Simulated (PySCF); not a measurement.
# [BF2]+ (SMILES F[B+]F): MP2/def2-TZVPP

Aim: the energy difference between two shapes of [BF2]+ at MP2/def2-TZVPP, from 2 runs. 

Program for the calculation: PySCF 2.14.0.

8 further runs of the same task are left out: 5 that didn't finish, 3 set aside as unsound or not needed.

### Step 1. Starting point

The species is [BF2]+ (3 atoms), meant as a singlet with charge +1. As SMILES, `F[B+]F`. The shape is that of a GFN2-xTB optimisation.

Bond lengths: F1–B2 1.219 Å, B2–F3 1.219 Å. Angles: F1–B2–F3 179.9°.

### Step 2. Energy and gradient at MP2/def2-TZVPP

mol.xyz

```xyz
3

F      0.327370     1.133870     0.305680
B      0.000740    -0.000320     0.000370
F     -0.328120    -1.133550    -0.306050
```

calc.py

```python
# F[B+]F
import pyscf.grad
from pyscf import gto, scf, mp

mol = gto.M(
    atom='mol.xyz',
    charge=1,
    basis='def2-tzvpp',
    max_memory=1860,
    verbose=3,
)

hf = scf.RHF(mol)
hf.kernel()

pt = mp.MP2(hf, frozen=3).run()
e_tot = pt.e_tot
print('E(%s) = %.9f' % ('MP2', e_tot))
grad = pt.Gradients().kernel()
dip = hf.dip_moment()
pop, q = hf.mulliken_pop()
```

Run with:

```sh
OMP_NUM_THREADS=1 python calc.py
```

Standard output:

```text
converged SCF energy = -223.412914214699
E(RMP2) = -223.975244948323  E_corr = -0.562330733623293
E(SCS-RMP2) = -223.959251421186  E_corr = -0.54633720648629
E(MP2) = -223.975244948
--------------- RMP2 gradients ---------------
         x                y                z
0 F    -0.0056576708    -0.0193557855    -0.0052559212
1 B     0.0001049729    -0.0000663916     0.0000498773
2 F     0.0055526979     0.0194221772     0.0052060439
----------------------------------------------

WARN: System has nonzero charge 1; the dipole moment is origin-dependent.
Location of origin: [0. 0. 0.]

Dipole moment(X, Y, Z, Debye):  0.00632, -0.00276,  0.00315
[... 97 lines left out ...]
charge of    2F =     -0.02619
```

It took 7.8 s on 1 thread of Intel Xeon 6975P-C (Granite Rapids), shared host; peak memory 0.89 GiB.

### Step 3. The distorted shape at the same level

geometry.xyz

```xyz
3

F      0.353138     1.185507     0.275147
B      0.034175     0.011360     0.008987
F     -0.418794    -1.110591    -0.218187
```

run.py

```python
import pyscf.grad
from pyscf import gto, scf, mp

molecule = gto.M(
    atom='geometry.xyz',
    max_memory=1860,
    basis='def2-tzvpp',
    charge=1,
    verbose=3,
)

myscf = scf.RHF(molecule)
myscf.kernel()

pt = mp.MP2(myscf, frozen=3).run()
e_tot = pt.e_tot
print('Final energy', e_tot)
grad = pt.Gradients().kernel()
myscf.analyze()
```

Run with:

```sh
OMP_NUM_THREADS=1 python run.py
```

Standard output:

```text
converged SCF energy = -223.410231453692
[... 12 lines left out ...]
MO #3   energy= -8.15933008186471  occ= 2
[... 9 lines left out ...]
MO #13  energy= -0.14564208488604  occ= 0
[... 9 lines left out ...]
MO #23  energy= 0.446882841890749  occ= 0
[... 9 lines left out ...]
MO #33  energy= 0.802660212261369  occ= 0
[... 9 lines left out ...]
MO #43  energy= 1.63555260689401   occ= 0
[... 9 lines left out ...]
MO #53  energy= 2.77895823400236   occ= 0
[... 9 lines left out ...]
MO #63  energy= 4.14361172055344   occ= 0
[... 9 lines left out ...]
MO #73  energy= 7.201361245036     occ= 0
[... 9 lines left out ...]
MO #83  energy= 8.68525969811294   occ= 0
[... 9 lines left out ...]
MO #93  energy= 59.139670608482    occ= 0
[... 5 lines left out ...]
WARN: System has nonzero charge 1; the dipole moment is origin-dependent.
Location of origin: [0. 0. 0.]

Dipole moment(X, Y, Z, Debye):  0.32299, -0.04061, -0.01225
```

Wall time 8.1 s (1 thread of Intel Xeon 6975P-C (Granite Rapids), shared host); peak memory 0.89 GiB.

### Step 4. Results

At MP2/def2-TZVPP, 3 core orbitals frozen:

| quantity | value |
| --- | --- |
| first shape: total energy | -223.97524 Eh |
| first shape: HOMO energy (Hartree–Fock orbitals) | -28.32 eV |
| first shape: LUMO energy (Hartree–Fock orbitals) | -5.03 eV |
| first shape: HOMO–LUMO gap (Hartree–Fock orbitals) | 23.29 eV |
| first shape: correlation energy (3 core orbitals frozen) | -562.3 mEh |
| first shape: largest force on an atom | 1.073 eV/Å |
| distorted shape: total energy | -223.97493 Eh |
| distorted shape: HOMO energy (Hartree–Fock orbitals) | -28.18 eV |
| distorted shape: LUMO energy (Hartree–Fock orbitals) | -5.36 eV |
| distorted shape: HOMO–LUMO gap (Hartree–Fock orbitals) | 22.82 eV |
| distorted shape: correlation energy (3 core orbitals frozen) | -564.7 mEh |
| distorted shape: largest force on an atom | 1.069 eV/Å |
| energy change with the atoms displaced | 0.008 eV |

With the atoms displaced the energy rises by 0.01 eV (0.2 kcal/mol). The first shape isn't relaxed at this level, so the change isn't measured from a minimum. The largest force (first shape) is 1.07 eV/Å: the shape isn't a stationary point for this species at this level. Mulliken charges (first shape) of the mean-field density run from -0.03 on F1 to +1.05 on B2. Mulliken charges (distorted shape) of the mean-field density run from -0.05 on F1 to +1.08 on B2; they depend strongly on the basis.
